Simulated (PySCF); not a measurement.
Stepwise substitution at one centre (Al Cl-CH3). Gas-phase values, no solvent. Strings in code marks are SMILES.

The S1–T1 gap (TDA) from two functionals at the same geometries (B3LYP-D3(BJ)/def2-TZVP), both in PySCF: PBE-D3(BJ)/def2-TZVP and ωB97X-D3(BJ)/def2-TZVP. Excitations are Tamm–Dancoff values on a coarser integration grid. The basis has no diffuse functions, so Rydberg states are missing or too high.

```tsv
species	PBE-D3(BJ)/def2-TZVP (eV)
0 of 3 Cl replaced by CH3 (`[Cl][Al]([Cl])[Cl]`)	0.24
1 of 3 Cl replaced by CH3 (`[CH3][Al]([Cl])[Cl]`)	0.32
2 of 3 Cl replaced by CH3 (`[CH3][Al]([CH3])[Cl]`)	0.25
3 of 3 Cl replaced by CH3 (`[CH3][Al]([CH3])[CH3]`)	0.28
```

### Question
What does ωB97X-D3(BJ)/def2-TZVP give for each?

### Answer

- 0 of 3 Cl replaced by CH3 (`[Cl][Al]([Cl])[Cl]`): 0.31
- 1 of 3 Cl replaced by CH3 (`[CH3][Al]([Cl])[Cl]`): 0.34
- 2 of 3 Cl replaced by CH3 (`[CH3][Al]([CH3])[Cl]`): 0.25
- 3 of 3 Cl replaced by CH3 (`[CH3][Al]([CH3])[CH3]`): 0.26
Over these rows, the whole series, with no instability flagged (it was tested for open shells, ions and some series alone), PBE minus ωB97X-D3(BJ), taken before rounding: mean -0.02 eV, from -0.07 eV to +0.03 eV.
